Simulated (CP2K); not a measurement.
**LRC-wPBEh/DZVP-MOLOPT-PBE0-GTH (core potential, admm exchange DEFAULT, admm type ADMMQ, ngrids 5) run of C2H4Si (ethynylsilane)**

What is the energy difference between two shapes of C2H4Si (ethynylsilane) at LRC-wPBEh/DZVP-MOLOPT-PBE0-GTH (core potential, admm exchange DEFAULT, admm type ADMMQ, ngrids 5)? 

The results are computed with CP2K 2026.2.

## 1. The molecule

The species is C2H4Si (7 atoms), meant as a singlet with charge 0. As SMILES, `C#C[SiH3]`. The coordinates come from a PBE0-D4/def2-TZVP relaxation.

Bond lengths: C1–C2 1.206 Å, C2–Si3 1.823 Å, C1–H4 1.066 Å, Si3–H5 1.483 Å, Si3–H6 1.483 Å, Si3–H7 1.483 Å. Angles: C1–C2–Si3 180.0°, C2–C1–H4 180.0°, C2–Si3–H5 109.3°, C2–Si3–H6 109.3°, C2–Si3–H7 109.3°, H5–Si3–H6 109.6°, H5–Si3–H7 109.6°, H6–Si3–H7 109.6°.

## 2. A single-point energy at LRC-wPBEh/DZVP-MOLOPT-PBE0-GTH (core potential, admm exchange DEFAULT, admm type ADMMQ, ngrids 5)

Contents of molecule.xyz:

```xyz
7

C     -0.580700    -1.871400     0.172200
C     -0.218500    -0.726500     0.062400
Si     0.329800     1.004300    -0.103800
H     -0.901000    -2.883500     0.269300
H     -0.094500     1.528300    -1.425000
H     -0.281700     1.818100     0.974900
H      1.807900     1.062900     0.004400
```

Contents of molecule.inp:

```
&GLOBAL
   PROJECT_NAME molecule
   RUN_TYPE ENERGY
   PRINT_LEVEL MEDIUM
&END GLOBAL

&FORCE_EVAL
   METHOD QS
   &DFT
      BASIS_SET_FILE_NAME BASIS_MOLOPT_UZH
      BASIS_SET_FILE_NAME BASIS_ADMM_UZH
      POTENTIAL_FILE_NAME POTENTIAL_UZH
      ! Quickstep
      &QS
         METHOD GPW
         EPS_DEFAULT 1.0E-10
      &END QS
      ! plane-wave cutoff in Ry
      &MGRID
         CUTOFF 320
         REL_CUTOFF 60
         NGRIDS 5
      &END MGRID
      ! cluster boundary conditions
      &POISSON
         PERIODIC NONE
         POISSON_SOLVER ANALYTIC
      &END POISSON
      ! self-consistent field
      &SCF
         SCF_GUESS ATOMIC
         EPS_SCF 5.0E-07
         MAX_SCF 80
         ADDED_MOS 10
         &DIAGONALIZATION
            ALGORITHM STANDARD
         &END DIAGONALIZATION
         &MIXING
            METHOD DIRECT_P_MIXING
            ALPHA 0.4
         &END MIXING
      &END SCF
      ! functional
      &XC
         &XC_FUNCTIONAL
            &HYB_GGA_XC_LRC_WPBEH
            &END HYB_GGA_XC_LRC_WPBEH
         &END XC_FUNCTIONAL
         &HF
            FRACTION 1.0
            &SCREENING
               EPS_SCHWARZ 1.0E-09
            &END SCREENING
            &INTERACTION_POTENTIAL
               POTENTIAL_TYPE MIX_CL
               SCALE_COULOMB 0.2
               SCALE_LONGRANGE 0.8
               OMEGA 0.2
            &END INTERACTION_POTENTIAL
            &MEMORY
               MAX_MEMORY 1050
            &END MEMORY
         &END HF
      &END XC
      &AUXILIARY_DENSITY_MATRIX_METHOD
         ADMM_TYPE ADMMQ
         EXCH_CORRECTION_FUNC DEFAULT
      &END AUXILIARY_DENSITY_MATRIX_METHOD
      ! extra output
      &PRINT
         &MOMENTS
            PERIODIC F
            REFERENCE COM
            MAX_MOMENT 1
         &END MOMENTS
         &MO ON
            ENERGIES T
            OCCUPATION_NUMBERS T
            NDIGITS 6
            &EACH
               QS_SCF 0
            &END EACH
            ADD_LAST NUMERIC
         &END MO
         &HIRSHFELD OFF
         &END HIRSHFELD
      &END PRINT
   &END DFT
   &SUBSYS
      &CELL
         ABC 13.5 15.5 13.2
         PERIODIC NONE
      &END CELL
      &TOPOLOGY
         COORD_FILE_NAME molecule.xyz
         COORD_FILE_FORMAT XYZ
         &CENTER_COORDINATES
         &END CENTER_COORDINATES
      &END TOPOLOGY
      &KIND C
         BASIS_SET ORB DZVP-MOLOPT-PBE0-GTH-q4
         BASIS_SET AUX_FIT admm-dz-q4
         POTENTIAL GTH-PBE0-q4
      &END KIND
      &KIND Si
         BASIS_SET ORB DZVP-MOLOPT-PBE0-GTH-q4
         BASIS_SET AUX_FIT admm-dz-q4
         POTENTIAL GTH-PBE0-q4
      &END KIND
      &KIND H
         BASIS_SET ORB DZVP-MOLOPT-PBE0-GTH-q1
         BASIS_SET AUX_FIT admm-dz-q1
         POTENTIAL GTH-PBE0-q1
      &END KIND
   &END SUBSYS
&END FORCE_EVAL
```

Run with:

```console
$ OMP_NUM_THREADS=1 cp2k.psmp -i molecule.inp > molecule.out 2>&1
```

The program printed:

```text
CP2K| version string:                                       CP2K version 2026.2
 CP2K| Input file name                                              molecule.inp

 GLOBAL| Basis set file name                                    BASIS_MOLOPT_UZH
 GLOBAL| Potential file name                                       POTENTIAL_UZH
 GLOBAL| Coordinate file name                                       molecule.xyz
 GLOBAL| Method name                                                        CP2K
 GLOBAL| Project name                                                   molecule
 GLOBAL| Run type                                                         ENERGY
 GLOBAL| FFT library                                                       FFTW3
 GLOBAL| Diagonalization library                                       ScaLAPACK
 GLOBAL| Global print level                                               MEDIUM
 GLOBAL| Total number of message passing processes                             1
 GLOBAL| Number of threads for this process                                    1
 GLOBAL| CPU model name                                                  UNKNOWN

 CELL| Volume [angstrom^3]:                                          2762.100000
 CELL| Vector a [angstrom]:      13.500     0.000     0.000   |a| =    13.500000
 CELL| Vector b [angstrom]:       0.000    15.500     0.000   |b| =    15.500000
 CELL| Vector c [angstrom]:       0.000     0.000    13.200   |c| =    13.200000
 CELL| Angle (b,c), alpha [degree]:                                    90.000000
 CELL| Angle (a,c), beta  [degree]:                                    90.000000
 CELL| Angle (a,b), gamma [degree]:                                    90.000000
 CELL| Numerically orthorhombic:                                             YES
 CELL| Periodicity                                                          NONE

 GENERATE|  Preliminary Number of Bonds generated:                             0
 GENERATE|  Achieved consistency in connectivity generation.

 DFT| Spin restricted Kohn-Sham (RKS) calculation                            RKS
 DFT| Multiplicity                                                             1
 DFT| Number of spin states                                                    1
 DFT| Charge                                                                   0
 DFT| Self-interaction correction (SIC)                                       NO
 DFT| Cutoffs: density                                              1.000000E-10
 DFT|          gradient                                             1.000000E-10
 DFT|          tau                                                  1.000000E-10
 DFT|          cutoff_smoothing_range                               0.000000E+00
 DFT| XC density smoothing                                                  NONE
 DFT| XC derivatives                                                          PW

 FUNCTIONAL| HYB_GGA_XC_LRC_WPBEH:
 FUNCTIONAL| {scale=1.000, spin-unpolarized}

 QS| Method:                                                                 GPW
 QS| Density plane wave grid type                        NON-SPHERICAL FULLSPACE
 QS| Number of grid levels:                                                    5
 QS| Density cutoff [a.u.]:                                                160.0
 QS| Multi grid cutoff [a.u.]: 1) grid level                               160.0
 QS|                           2) grid level                                53.3
 QS|                           3) grid level                                17.8
 QS|                           4) grid level                                 5.9
 QS|                           5) grid level                                 2.0
 QS| Grid level progression factor:                                          3.0
 QS| Relative density cutoff [a.u.]:                                        30.0
 QS| Interaction thresholds: eps_pgf_orb:                                1.0E-05
 QS|                         eps_filter_matrix:                          0.0E+00
 QS|                         eps_core_charge:                            1.0E-12
 QS|                         eps_rho_gspace:                             1.0E-10
 QS|                         eps_rho_rspace:                             1.0E-10
 QS|                         eps_gvg_rspace:                             1.0E-05
 QS|                         eps_ppl:                                    1.0E-02
 QS|                         eps_ppnl:                                   1.0E-07

 ADMM| Specific ADMM type specified                                        ADMMQ
 ADMM| Density matrix purification method                                   NONE
 ADMM| Orbital projection with charge constrain
 ADMM| eps_filter                                                0.000000000
 ADMM| Exchange functional in correction term                            (W)PBEX

 ATOMIC KIND INFORMATION

  1. Atomic kind: C                                     Number of atoms:       2

     Orbital Basis Set                                   DZVP-MOLOPT-PBE0-GTH-q4

       Number of orbital shell sets:                                           1
       Number of orbital shells:                                               5
       Number of primitive Cartesian functions:                                5
       Number of Cartesian basis functions:                                   14
       Number of spherical basis functions:                                   13
       Norm type:                                                              2

     Auxiliary Fit Basis Set                                          admm-dz-q4

[... 163 lines left out ...]

 Number of electrons:                                                         16
 Number of occupied orbitals:                                                  8
 Number of molecular orbitals:                                                18

 Number of orbital functions:                                                 59
 Number of independent orbital functions:                                     59

 SCF WAVEFUNCTION OPTIMIZATION

  Step     Update method      Time    Convergence         Total energy    Change
  ------------------------------------------------------------------------------

     1 P_Mix/Diag. 0.40E+00   15.5     1.02530394       -16.2437879700 -1.62E+01
     2 P_Mix/Diag. 0.40E+00   15.1     0.53135829       -16.8552024636 -6.11E-01
     3 P_Mix/Diag. 0.40E+00   14.8     0.36789388       -17.1674047304 -3.12E-01
     4 P_Mix/Diag. 0.40E+00   14.7     0.23192518       -17.3478768642 -1.80E-01
     5 P_Mix/Diag. 0.40E+00   14.7     0.13878927       -17.4543727916 -1.06E-01
     6 P_Mix/Diag. 0.40E+00   14.7     0.08197888       -17.5179291027 -6.36E-02
     7 DIIS/Diag.  0.45E-02   14.7     0.04818272       -17.5558672562 -3.79E-02
     8 DIIS/Diag.  0.86E-02   14.7     0.00325676       -17.6126268547 -5.68E-02
     9 DIIS/Diag.  0.11E-02   14.7     0.00142208       -17.6126477049 -2.09E-05
    10 DIIS/Diag.  0.89E-03   14.7     0.00055480       -17.6126483683 -6.63E-07
    11 DIIS/Diag.  0.15E-03   14.9     0.00009749       -17.6126487494 -3.81E-07
    12 DIIS/Diag.  0.28E-04   15.0     0.00002228       -17.6126487696 -2.02E-08
    13 DIIS/Diag.  0.11E-04   15.1     0.00001356       -17.6126487705 -8.74E-10
    14 DIIS/Diag.  0.64E-05   15.0     0.00000461       -17.6126487707 -1.34E-10
    15 DIIS/Diag.  0.31E-05   14.7     0.00000261       -17.6126487707 -2.31E-11
    16 DIIS/Diag.  0.48E-06   15.4     0.00000040       -17.6126487707  1.56E-12

  *** SCF run converged in    16 steps ***

  Electronic density on regular grids:        -16.0000000000        0.0000000000
  Core density on regular grids:               15.9999999983       -0.0000000017
  Total charge density on r-space grids:       -0.0000000017
  Total charge density g-space grids:          -0.0000000017

  Overlap energy of the core charge distribution:               0.00001594782397
  Self energy of the core charge distribution:                -42.28631336410604
  Core Hamiltonian energy:                                     12.30874375757797
  Hartree energy:                                              18.37751578144776
  Exchange-correlation energy:                                 -3.58116189179355
  Hartree-Fock Exchange energy:                                -2.43144900162426

  Total energy:                                               -17.61264877067415

 MO| EIGENVALUES AND OCCUPATION NUMBERS
 MO|
 MO|  Index      Eigenvalue [a.u.]        Eigenvalue [eV]             Occupation
 MO|      1              -0.859575             -23.390212               2.000000
 MO|      2              -0.682880             -18.582100               2.000000
 MO|      3              -0.616636             -16.779513               2.000000
[... 14 lines of this table left out ...]
 MO|     18               0.319204               8.685975               0.000000
 MO| Sum:                                                              16.000000
 MO| E(Fermi):           -0.367118 a.u.         -9.989793 eV
 MO| Band gap:            0.426173 a.u.         11.596745 eV

 !-----------------------------------------------------------------------------!
                     Mulliken Population Analysis

 #  Atom  Element  Kind  Atomic population                           Net charge
       1     C        1          4.040113                             -0.040113
       2     C        1          4.182943                             -0.182943
       3     Si       2          3.713830                              0.286170
       4     H        3          0.972523                              0.027477
       5     H        3          1.030189                             -0.030189
       6     H        3          1.030205                             -0.030205
       7     H        3          1.030196                             -0.030196
 # Total charge                             16.000000                 -0.000000

 !-----------------------------------------------------------------------------!

 ELECTRIC/MAGNETIC MOMENTS
  Reference Point [Bohr]             11.90543897     15.60294182     12.88820606
  Charges
    Electronic=    -16.00000000    Core=    16.00000000    Total=    -0.00000000
  Dipoles are based on the traditional operator.
  Dipole moment [Debye]
    X= -0.5050920E-01 Y= -0.1611231E+00 Z=  0.1532751E-01  Total=      0.1695487

 ENERGY| Total FORCE_EVAL ( QS ) energy [hartree]            -17.612648770674149

 MEMORY| Estimated peak process memory [MiB]                                1528

 -------------------------------------------------------------------------------
 ----                             MULTIGRID INFO                            ----
 -------------------------------------------------------------------------------
 count for grid        1:           9993          cutoff [a.u.]          160.00
 count for grid        2:           6028          cutoff [a.u.]           53.33
 count for grid        3:           3667          cutoff [a.u.]           17.78
 count for grid        4:            749          cutoff [a.u.]            5.93
 count for grid        5:             25          cutoff [a.u.]            1.98
 total gridlevel count  :          20462

 -------------------------------------------------------------------------------
 -                                                                             -
 -                                T I M I N G                                  -
 -                                                                             -
 -------------------------------------------------------------------------------
 SUBROUTINE                       CALLS  ASD         SELF TIME        TOTAL TIME
                                MAXIMUM       AVERAGE  MAXIMUM  AVERAGE  MAXIMUM
 CP2K                                 1  1.0    0.363    0.363  241.833  241.833
 qs_energies                          1  2.0    0.000    0.000  240.111  240.111
 scf_env_do_scf                       1  3.0    0.000    0.000  238.974  238.974
 scf_env_do_scf_inner_loop           16  4.0    0.001    0.001  238.974  238.974
 qs_ks_update_qs_env                 16  5.0    0.000    0.000  228.630  228.630
 rebuild_ks_matrix                   16  6.0    0.000    0.000  228.629  228.629
 qs_ks_build_kohn_sham_matrix        16  7.0    0.002    0.002  228.628  228.628
 qs_vxc_create                       32  8.0    0.001    0.001  199.640  199.640
 xc_vxc_pw_create                    32  9.0    0.868    0.868  199.639  199.639
 xc_rho_set_and_dset_create          32 10.0    1.009    1.009  160.145  160.145
 xc_functional_eval                  48 11.0    0.000    0.000  134.601  134.601
 xwpbe_lda_eval                      32 12.0   94.789   94.789   94.789   94.789
 fft_wrap_pw1pw2                    599 10.7    0.010    0.010   91.272   91.272
 fft_wrap_pw1pw2_160                339 12.1    8.586    8.586   88.062   88.062
 xc_pw_derive                       192 11.0    0.002    0.002   54.439   54.439
 -------------------------------------------------------------------------------

 -------------------------------------------------------------------------------
```

Run time: 4 min. Hardware: 1 thread of Arm Neoverse N1, shared host; peak memory 1.6 GiB.

(Part 1 of 2 ends here.)
